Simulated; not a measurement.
We consider cubic perovskite KNbO3 (cubic high-temperature phase), described by revPBE (PAW).

Settings: plane-wave cutoff 520 eV, 8×8×8 k mesh, Fermi–Dirac smearing 0.01 eV, no spin polarisation, scalar-relativistic PAW data made under PBE.

Results at a series of volumes:

| V (Å³/atom) | E − E_lowest (meV/atom) | P (GPa) |
|---|---|---|
| 12.489 | 27.70 | 11.78 |
| 12.755 | 11.84 | 7.41 |
| 13.021 | 2.85 | 3.50 |
| 13.287 | 0.00 | 0.00 |
| 13.552 | 2.65 | -3.14 |
| 13.818 | 10.22 | -5.94 |
| 14.084 | 22.19 | -8.45 |

Q: Estimate the bulk modulus and its pressure derivative from these points.

A: V0 = 13.287 Å³/atom, B0 = 166 GPa, B′ = 4.5 (fit to the energies at full precision).

Note: the relaxation could not lower the start's symmetry, so the cell can be a saddle point above a distorted one.

Static lattice: no zero-point or thermal effects.

The program is a code for electronic structure.
